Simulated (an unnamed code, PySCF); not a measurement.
Molecule: C$_{4}$H$_{6}$, net charge 0, singlet state. 
Structure (B3LYP-D3(BJ)/def2-TZVP (unnamed code) minimum search):
```xyz
10

C     -0.0068     1.1349     0.3090
C      0.0062    -1.1329     0.3165
C      0.7428     0.0032    -0.3166
C     -0.7422    -0.0053    -0.3179
H     -0.0083     1.2368     1.3937
H     -0.0117     2.0774    -0.2278
H      0.0058    -1.2276     1.4018
H      0.0121    -2.0789    -0.2142
H      1.4255     0.0044    -1.1486
H     -1.4234    -0.0119    -1.1511
```
Charge 0, spin multiplicity 1.

Total electronic energies in hartree. Correlated levels leave the core frozen unless marked. Spin-orbit coupling is left out. Non-relativistic. CBS(X,Y): correlation extrapolated as X^-3; Hartree-Fock from the larger set. [CCSD(T)-MP2]/basis is that difference in the basis named.

```json
[
 {"level": "HF/aug-cc-pVDZ", "program": "unnamed code", "energy (Eh)": "-154.88840"},
 {"level": "HF/cc-pwCVTZ", "program": "unnamed code", "energy (Eh)": "-154.92620"},
 {"level": "HF-D4/def2-TZVPD", "program": "PySCF + dftd4", "energy (Eh)": "-154.95088"},
 {"level": "SVWN5/def2-TZVPD", "program": "unnamed code", "energy (Eh)": "-154.54658"},
 {"level": "revPBE-D3(BJ)/def2-TZVPD", "program": "unnamed code + dftd3", "energy (Eh)": "-155.98069"},
 {"level": "PBE0-D3(BJ)/def2-TZVP", "program": "unnamed code + dftd3", "energy (Eh)": "-155.82154"},
 {"level": "CAM-B3LYP-D4/def2-TZVPD", "program": "unnamed code + dftd4", "energy (Eh)": "-155.91542"},
 {"level": "CAM-B3LYP/def2-TZVPD", "program": "unnamed code", "energy (Eh)": "-155.91084"},
 {"level": "B2GP-PLYP-D3(BJ)/def2-TZVPD", "program": "unnamed code + dftd3", "energy (Eh)": "-155.82222"},
 {"level": "B2PLYP-D3(BJ)/def2-TZVPD", "program": "unnamed code + dftd3", "energy (Eh)": "-155.85567"},
 {"level": "B2PLYP-D4/def2-TZVPD", "program": "unnamed code + dftd4", "energy (Eh)": "-155.85503"},
 {"level": "PBE-QIDH/def2-TZVPD", "program": "unnamed code", "energy (Eh)": "-155.78684"},
 {"level": "RPA@PBE/cc-pVTZ", "program": "unnamed code", "energy (Eh)": "-155.98386"},
 {"level": "MP2/6-31G*", "program": "unnamed code", "energy (Eh)": "-155.38982"},
 {"level": "MP2/aug-cc-pVDZ", "program": "unnamed code", "energy (Eh)": "-155.45703"},
 {"level": "RI-MP2/aug-cc-pVQZ", "program": "unnamed code", "energy (Eh)": "-155.64875"},
 {"level": "RI-MP2/CBS(aug-cc-pVTZ,aug-cc-pVQZ)", "program": "unnamed code", "energy (Eh)": "-155.6749"},
 {"level": "SCS-MP2/aug-cc-pVDZ", "program": "unnamed code", "energy (Eh)": "-155.44941"},
 {"level": "CCSD/6-31G", "program": "unnamed code", "energy (Eh)": "-155.18470"},
 {"level": "CCSD(T)/6-31G*", "program": "unnamed code", "energy (Eh)": "-155.44432"},
 {"level": "CCSD(T)/aug-cc-pVDZ", "program": "unnamed code", "energy (Eh)": "-155.51739"},
 {"level": "CCSD(T) with core electrons/cc-pwCVTZ", "program": "unnamed code", "energy (Eh)": "-155.85556"},
 {"level": "RI-MP2/CBS(cc-pVTZ,cc-pVQZ)+[CCSD(T)-MP2]/cc-pVTZ", "program": "unnamed code", "energy (Eh)": "-155.7327"}
]
```

Totals of different functionals don't rank their quality; only differences between species are comparable.
